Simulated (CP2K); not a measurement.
# OH (SMILES [OH]) at GFN1-xTB

Aim: the vertical electron affinity of OH at GFN1-xTB, from 2 runs. 

The results are computed with CP2K 2026.2.

4 further runs of the same task are left out: 2 that didn't finish, 2 set aside as unsound or not needed.

### 1 The structure to begin with

OH: 2 atoms, total charge 0, spin state doublet. SMILES: `[OH]`. The shape is that of a PBE0-D4/def2-TZVP optimisation.

Bond lengths: O1–H2 0.973 Å.

### 2 A single-point energy at GFN1-xTB

run.inp

```
&GLOBAL
  PROJECT run
  RUN_TYPE ENERGY
  PRINT_LEVEL MEDIUM
&END GLOBAL
&FORCE_EVAL
  METHOD QS
  &DFT
    MULTIPLICITY 2
    UNRESTRICTED_KOHN_SHAM T
    ! Quickstep
    &QS
      METHOD XTB
      EPS_DEFAULT 1.0E-10
      &XTB
        GFN_TYPE 1
        CHECK_ATOMIC_CHARGES F
      &END XTB
    &END QS
    &POISSON
      PERIODIC NONE
      POISSON_SOLVER ANALYTIC
    &END POISSON
    &SCF
      SCF_GUESS ATOMIC
      EPS_SCF 1.0E-07
      MAX_SCF 50
      &OT
        MINIMIZER DIIS
        PRECONDITIONER FULL_ALL
      &END OT
      &OUTER_SCF
        EPS_SCF 1.0E-07
        MAX_SCF 5
      &END OUTER_SCF
    &END SCF
    ! extra output
    &PRINT
      &MOMENTS
        PERIODIC F
        REFERENCE COM
        MAX_MOMENT 1
      &END MOMENTS
      &MO_CUBES
        NLUMO 3
        NHOMO -1
        WRITE_CUBE F
      &END MO_CUBES
      &HIRSHFELD OFF
      &END HIRSHFELD
    &END PRINT
  &END DFT
  ! structure
  &SUBSYS
    ! vacuum box
    &CELL
      ABC 12.8 12.3 12.4
      PERIODIC NONE
    &END CELL
    &COORD
      UNIT bohr
      O      0.7858993    -0.2516170     0.4054407
      H     -0.7858993     0.2516170    -0.4054407
    &END COORD
    &TOPOLOGY
      &CENTER_COORDINATES
      &END CENTER_COORDINATES
    &END TOPOLOGY
  &END SUBSYS
&END FORCE_EVAL
```

On the command line:

```sh
$ OMP_NUM_THREADS=1 cp2k.psmp -i run.inp -o run.out
```

The log of the run:

```text
CP2K| version string:                                       CP2K version 2026.2
 CP2K| Input file name                                                   run.inp

 GLOBAL| Basis set file name                                           BASIS_SET
 GLOBAL| Potential file name                                           POTENTIAL
 GLOBAL| Coordinate file name                                      __STD_INPUT__
 GLOBAL| Method name                                                        CP2K
 GLOBAL| Project name                                                        run
 GLOBAL| Run type                                                         ENERGY
 GLOBAL| FFT library                                                       FFTW3
 GLOBAL| Diagonalization library                                       ScaLAPACK
 GLOBAL| Global print level                                               MEDIUM
 GLOBAL| Total number of message passing processes                             1
 GLOBAL| Number of threads for this process                                    1
 GLOBAL| CPU model name                                                  UNKNOWN

 CELL| Volume [angstrom^3]:                                          1952.256000
 CELL| Vector a [angstrom]:      12.800     0.000     0.000   |a| =    12.800000
 CELL| Vector b [angstrom]:       0.000    12.300     0.000   |b| =    12.300000
 CELL| Vector c [angstrom]:       0.000     0.000    12.400   |c| =    12.400000
 CELL| Angle (b,c), alpha [degree]:                                    90.000000
 CELL| Angle (a,c), beta  [degree]:                                    90.000000
 CELL| Angle (a,b), gamma [degree]:                                    90.000000
 CELL| Numerically orthorhombic:                                             YES
 CELL| Periodicity                                                          NONE

 GENERATE|  Preliminary Number of Bonds generated:                             0
 GENERATE|  Achieved consistency in connectivity generation.

 xTB| Parameter file                                             xTB1_parameters
 xTB| Basis expansion STO-NG                                                   6
 xTB| Basis expansion STO-NG for Hydrogen                                      4
 xTB| Repulsive pair potential accuracy                               0.1000E-09
 xTB| Repulsive enhancement factor                                      0.000000
 xTB| Halogen interaction potential                                            T
 xTB| Halogen interaction potential cutoff radius                         20.000
 xTB| Nonbonded interactions                                                   F
 xTB| vdW potential type:                                              DFTD3(BJ)
 xTB| D3 Dispersion: Parameter                                         dftd3.dat
 xTB| Huckel constants ks kp kd                        1.850     2.250     2.000
 xTB| Huckel constants ksp k2sh                                  2.080     2.850
 xTB| Mataga-Nishimoto exponent                                            2.000
 xTB| Repulsion potential exponent                                         1.500
 xTB| Coordination number scaling kcn(s) kcn(p) kc     0.006    -0.003    -0.005
 xTB| Electronegativity scaling                                           -0.007
 xTB| Halogen potential scaling kxr kx2                          1.300     0.440
 xTB| SCC mixer:                                                       AUTO
 xTB| tblite accuracy:                                                 1.000E+00
 xTB| tblite SCC mixer damping:                                            0.400
 xTB| tblite SCC mixer iterations:                                           250
 xTB| tblite SCC mixer memory:                                               250
 xTB| tblite SCC mixer solver:                                         GVD
 xTB| tblite SCC mixer omega0:                                         1.000E-02
 xTB| tblite SCC mixer min weight:                                     1.000E+00
 xTB| tblite SCC mixer max weight:                                     1.000E+05
 xTB| tblite SCC mixer weight factor:                                  1.000E-02

 vdW POTENTIAL|                                                   Pair Potential
 vdW POTENTIAL|          DFT-D3 (Version 3.1)
 vdW POTENTIAL|          Potential Form: S. Grimme et al, JCP 132: 154104 (2010)
 vdW POTENTIAL|          BJ Damping: S. Grimme et al, JCC 32: 1456 (2011)
 vdW POTENTIAL|          Cutoff Radius [Bohr]:                             15.00
 vdW POTENTIAL|          s6 Scaling Factor:                               1.0000
 vdW POTENTIAL|          a1 Damping Factor:                               0.6300
 vdW POTENTIAL|          s8 Scaling Factor:                               2.4000
 vdW POTENTIAL|          a2 Damping Factor:                               5.0000
 vdW POTENTIAL|          Cutoff for CN calculation:                   0.1000E-05

 ATOMIC KIND INFORMATION

  1. Atomic kind: O                                     Number of atoms:       1

     Orbital Basis Set                                             Oxygen_STO-6G

       Number of orbital shell sets:                                           2
       Number of orbital shells:                                               2
       Number of primitive Cartesian functions:                               12
       Number of Cartesian basis functions:                                    4
       Number of spherical basis functions:                                    4
       Norm type:                                                              2

     AE Potential information for                                         Oxygen
       Gaussian exponent of the core charge distribution:               3.753049
       Electronic configuration (s p d ...):                       2   4   0   0

  2. Atomic kind: H                                     Number of atoms:       1

     Orbital Basis Set                                           Hydrogen_STO-4G

       Number of orbital shell sets:                                           2
       Number of orbital shells:                                               2
       Number of primitive Cartesian functions:                               16
       Number of Cartesian basis functions:                                    2
       Number of spherical basis functions:                                    2
       Norm type:                                                              2

     AE Potential information for                                       Hydrogen
       Gaussian exponent of the core charge distribution:              12.500000
       Electronic configuration (s p d ...):                       1   0   0   0

 MOLECULE KIND INFORMATION

 All atoms are their own molecule, skipping detailed information

 TOTAL NUMBERS AND MAXIMUM NUMBERS

  Total number of            - Atomic kinds:                                   2
                             - Atoms:                                          2
                             - Shell sets:                                     4
                             - Shells:                                         4
                             - Primitive Cartesian functions:                 28
                             - Cartesian basis functions:                      6
                             - Spherical basis functions:                      6

  Maximum angular momentum of the orbital basis functions:                     1

 MODULE QUICKSTEP: ATOMIC COORDINATES IN ANGSTROM

   Atom Kind Element         X             Y             Z       Z(eff)     Mass
      1    1 O     8      6.815880      6.016850      6.414550   6.0000  15.9994
      2    2 H     1      5.984120      6.283150      5.985450   1.0000   1.0079

 SCF PARAMETERS         Density guess:                                    ATOMIC
                        --------------------------------------------------------
                        max_scf:                                              50
                        max_scf_history:                                       0
                        max_diis:                                              4
                        --------------------------------------------------------
                        eps_scf:                                        1.00E-07
                        eps_scf_history:                                0.00E+00
                        eps_diis:                                       0.00E+00
                        eps_eigval:                                     1.00E-05
                        --------------------------------------------------------
                        level_shift [a.u.]:                             0.000000
                        --------------------------------------------------------
                        Outer loop SCF in use
                        No variables optimised in outer loop
                        eps_scf                                         1.00E-07
                        max_scf                                                5
                        No outer loop optimization
                        step_size                                       5.00E-01

 PW_GRID| Information for grid number                                          1
 PW_GRID| Cutoff [a.u.]                                                      1.0
 PW_GRID| spherical cutoff:                                                   NO
 PW_GRID|   Bounds   1             -6       5                Points:          12
 PW_GRID|   Bounds   2             -6       5                Points:          12
 PW_GRID|   Bounds   3             -6       5                Points:          12
 PW_GRID| Volume element (a.u.^3)   7.624         Volume (a.u.^3)     13174.4767
 PW_GRID| Grid span                                                    FULLSPACE

 POISSON| Solver                                                        ANALYTIC
 POISSON| Periodicity                                                       NONE

 Extrapolation method: initial_guess

 Spin 1

 Number of electrons:                                                          4
 Number of occupied orbitals:                                                  4
 Number of molecular orbitals:                                                 4

 Spin 2

 Number of electrons:                                                          3
 Number of occupied orbitals:                                                  3
 Number of molecular orbitals:                                                 3

 Number of orbital functions:                                                  6
 Number of independent orbital functions:                                      6

 SCF WAVEFUNCTION OPTIMIZATION

  ----------------------------------- OT ---------------------------------------
  Minimizer      : DIIS                : direct inversion
                                         in the iterative subspace
                                         using   7 DIIS vectors
                                         safer DIIS on
  Preconditioner : FULL_ALL            : diagonalization, state selective
  Precond_solver : DEFAULT
  stepsize       :    0.15000000                  energy_gap     :    0.08000000
  eps_taylor     :   0.10000E-15                  max_taylor     :             4
  ----------------------------------- OT ---------------------------------------

  Step     Update method      Time    Convergence         Total energy    Change
  ------------------------------------------------------------------------------
     1 OT DIIS     0.15E+00    0.0     0.04673937        -5.0521235306 -5.05E+00
     2 OT DIIS     0.15E+00    0.0     0.02571032        -5.0628095623 -1.07E-02
     3 OT SD       0.15E+00    0.0     0.00100344        -5.0672960798 -4.49E-03
     4 OT DIIS     0.15E+00    0.0     0.00054498        -5.0673009679 -4.89E-06
     5 OT DIIS     0.15E+00    0.0     0.00007080        -5.0673030532 -2.09E-06
     6 OT DIIS     0.15E+00    0.0     0.00005025        -5.0673030701 -1.69E-08
     7 OT DIIS     0.15E+00    0.0     0.00000569        -5.0673030870 -1.68E-08
     8 OT SD       0.15E+00    0.0     0.00000540        -5.0673030870 -2.18E-11
     9 OT DIIS     0.15E+00    0.0     0.00000287        -5.0673030871 -1.41E-10
    10 OT DIIS     0.15E+00    0.0     0.00000001        -5.0673030872 -5.63E-11

  *** SCF run converged in    10 steps ***

  Core Hamiltonian energy:                                     -5.10647187136638
  Repulsive potential energy:                                   0.01651455172556
  Electronic energy:                                            0.02270311022818
  DFTB3 3rd order energy:                                       0.00000895328562
  Dispersion energy:                                           -0.00005783104354
  Correction for halogen bonding:                               0.00000000000000

  Total energy:                                                -5.06730308717056

  outer SCF iter =    1 RMS gradient =   0.15E-07 energy =         -5.0673030872
  outer SCF loop converged in   1 iterations or   10 steps

 MULLIKEN POPULATION ANALYSIS

 # Atom  Element  Kind  Atomic population (alpha,beta)   Net charge  Spin moment
      1   O          1           3.687395     2.687395    -0.374790     1.000000
      2   H          2           0.312605     0.312605     0.374790    -0.000000
 # Total charge and spin         4.000000     3.000000     0.000000

 TB_DIPOLE| Dipole type                                             non-periodic
 TB_DIPOLE| Ref. Point [Bohr]      12.78699391      11.40002288      12.07368584
 TB_DIPOLE| Moment [a.u.]          -0.58909399       0.18860694      -0.30391003
 TB_DIPOLE| Moment [Debye]         -1.49732743       0.47939098      -0.77246217
 TB_DIPOLE| Derivative [a.u.]       0.00000000       0.00000000       0.00000000

 -------------------------------------------------------------------------------
 ----                             MULTIGRID INFO                            ----
 -------------------------------------------------------------------------------
 total grid count     :           812              cutoff [a.u.]            1.00

 PW_GRID| Information for grid number                                          2
 PW_GRID| Cutoff [a.u.]                                                      1.0
 PW_GRID| spherical cutoff:                                                   NO
 PW_GRID|   Bounds   1             -6       5                Points:          12
 PW_GRID|   Bounds   2             -6       5                Points:          12
 PW_GRID|   Bounds   3             -6       5                Points:          12
 PW_GRID| Volume element (a.u.^3)   7.624         Volume (a.u.^3)     13174.4767
 PW_GRID| Grid span                                                    FULLSPACE

 POISSON| Solver                                                        ANALYTIC
 POISSON| Periodicity                                                       NONE

  Eigenvalues of the occupied subspace spin            1
 ---------------------------------------------
      -0.80080155     -0.63684560     -0.56893702     -0.56893702
 Fermi Energy [eV] :  -15.481564

  Eigenvalues of the occupied subspace spin            2
 ---------------------------------------------
      -0.80080155     -0.63684560     -0.56893702
 Fermi Energy [eV] :  -15.481564

 ENERGY| Total FORCE_EVAL ( QS ) energy [hartree]             -5.067303087170555

 MEMORY| Estimated peak process memory [MiB]                                 148

 -------------------------------------------------------------------------------
 ----                             MULTIGRID INFO                            ----
 -------------------------------------------------------------------------------
 total grid count     :          1355              cutoff [a.u.]            1.00

 -------------------------------------------------------------------------------
 -                                                                             -
 -                                T I M I N G                                  -
 -                                                                             -
 -------------------------------------------------------------------------------
 SUBROUTINE                       CALLS  ASD         SELF TIME        TOTAL TIME
                                MAXIMUM       AVERAGE  MAXIMUM  AVERAGE  MAXIMUM
 CP2K                                 1  1.0    0.005    0.005    0.249    0.249
 qs_energies                          1  2.0    0.000    0.000    0.163    0.163
 scf_env_do_scf                       1  3.0    0.000    0.000    0.158    0.158
 scf_env_do_scf_inner_loop           10  4.0    0.001    0.001    0.148    0.148
 qs_scf_new_mos                      10  5.0    0.000    0.000    0.140    0.140
 qs_scf_loop_do_ot                   10  6.0    0.000    0.000    0.140    0.140
 ot_scf_mini                         10  7.0    0.000    0.000    0.135    0.135
 dbcsr_multiply_generic             500 10.1    0.008    0.008    0.128    0.128
 ot_mini                             10  8.0    0.000    0.000    0.097    0.097
 qs_ot_get_derivative                20  9.0    0.000    0.000    0.080    0.080
 qs_init_subsys                       1  2.0    0.002    0.002    0.079    0.079
 qs_dispersion_pairpot_init           1  3.0    0.072    0.072    0.072    0.072
 qs_ot_get_derivative_taylor         20 10.0    0.000    0.000    0.062    0.062
 make_m2s                          1000 11.1    0.004    0.004    0.053    0.053
 multiply_cannon                    500 11.1    0.023    0.023    0.037    0.037
 -------------------------------------------------------------------------------

 -------------------------------------------------------------------------------
```

Wall time 0.5 s (1 thread of Arm Neoverse V1, shared host).

(Continued in part 2 of 2.)
